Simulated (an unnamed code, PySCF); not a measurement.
Pulling on the Li1–Cl2 bond in LiCl (multiplicity 1 held). Energies count from the point at 2.017 Å.


Restricted levels (R-, RO-) in cc, def2 and unpolarised 6-31G sets keep to the state of the molecule at rest. Unrestricted levels (U-) break spin symmetry where that is lower. Curves can end on different states.

Cores are frozen in the correlated methods. Rows in 6-31G* carry no dispersion term and start afresh at each structure (6-31G* with six Cartesian d functions).

Codes used: the unnamed code with Gaussian orbitals; PySCF for 6-31G* rows.

Energies in kJ/mol.

```tsv
R (Å)	R-HF/6-31G*	U-PBE/aug-cc-pV(T+d)Z	R-B3LYP/aug-cc-pV(T+d)Z	R-MP2/aug-cc-pV(T+d)Z	U-MP2/aug-cc-pV(T+d)Z	R-CCSD(T)/aug-cc-pV(T+d)Z
1.613	165	132	131	146	146	146
1.815	37	25	25	30	30	30
2.017	0	0	0	0	0	0
2.219	6	12	12	9	9	9
2.420	32	39	41	36	36	36
2.723	83	90	92	86	86	86
3.025	136	139	143	136	136	136
3.529	213	209	215	210	210	210
4.034	274	262	270	268	268	269
4.639	330	301	317	321	321	322
5.445	384	328	357	372	466	373
6.454	430	345	385	416	469	417
8.067	476	358	409	461	469	461
```

Doubts at one or more of the structures used: a restricted determinant that unrestricted orbitals would lower (R-HF/6-31G*, R-B3LYP/aug-cc-pV(T+d)Z, R-MP2/aug-cc-pV(T+d)Z, R-CCSD(T)/aug-cc-pV(T+d)Z); a spin-contaminated determinant (U-PBE/aug-cc-pV(T+d)Z, U-MP2/aug-cc-pV(T+d)Z).
